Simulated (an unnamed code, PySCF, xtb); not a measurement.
Bonds broken one at a time in the series acetyl-X. All species are isolated molecules in the gas phase. One relaxed conformer stands for each flexible species; it need not be the lowest. Strings in code marks are SMILES.

Quantity: homolytic bond dissociation enthalpy at 298 K (no spin–orbit term), in kcal/mol. Enthalpy corrections at 298 K come from GFN2-xTB frequencies (xtb).

Level 1: M06-2X/6-31G* // PBE-D3(BJ)/def2-TZVP (PySCF)
Level 2: PBE/6-31G* // PBE-D3(BJ)/def2-TZVP (PySCF)
Level 3: frozen-core MP2/6-31G* // PBE-D3(BJ)/def2-TZVP (PySCF)
Level 4: HF/cc-pVTZ // PBE-D3(BJ)/def2-TZVP (unnamed code)

```csv
species,level 2,level 3,level 4
"C–C bond of `CC(=O)O` (O–C–O–H torsion 0°), giving `O=[C]O` (O–C–O–H torsion 0°) and `[CH3]`",95.9,96.6,69.6
"C–C bond of `C[C](=O)[GeH3]`, giving `O=[C][GeH3]` and `[CH3]`",77.5,76.3,48.3
"C–C bond of `CC(N)=O`, giving `N[C]=O` and `[CH3]`",87.7,88.3,61.8
"C–C bond of `CC(=O)S` (O–C–S–H torsion 0°), giving `O=[C]S` (O–C–S–H torsion 180°) and `[CH3]`",84.5,84.9,56.7
"C–C bond of `CC(=O)[SeH]` (O–C–Se–H torsion 0°), giving `O=[C][SeH]` (O–C–Se–H torsion 180°) and `[CH3]`",81.1,81.1,51.7
"C–C bond of `[C-]#[N+]C(C)=O`, giving `[C-]#[N+][C]=O` and `[CH3]`",91.1,97.1,68.3
```

### Question
What does level 1 give for each?

### Answer

- C–C bond of `CC(=O)O` (O–C–O–H torsion 0°), giving `O=[C]O` (O–C–O–H torsion 0°) and `[CH3]`: 100.1
- C–C bond of `C[C](=O)[GeH3]`, giving `O=[C][GeH3]` and `[CH3]`: 77.5
- C–C bond of `CC(N)=O`, giving `N[C]=O` and `[CH3]`: 91.7
- C–C bond of `CC(=O)S` (O–C–S–H torsion 0°), giving `O=[C]S` (O–C–S–H torsion 180°) and `[CH3]`: 87.4
- C–C bond of `CC(=O)[SeH]` (O–C–Se–H torsion 0°), giving `O=[C][SeH]` (O–C–Se–H torsion 180°) and `[CH3]`: 81.8
- C–C bond of `[C-]#[N+]C(C)=O`, giving `[C-]#[N+][C]=O` and `[CH3]`: 97.6
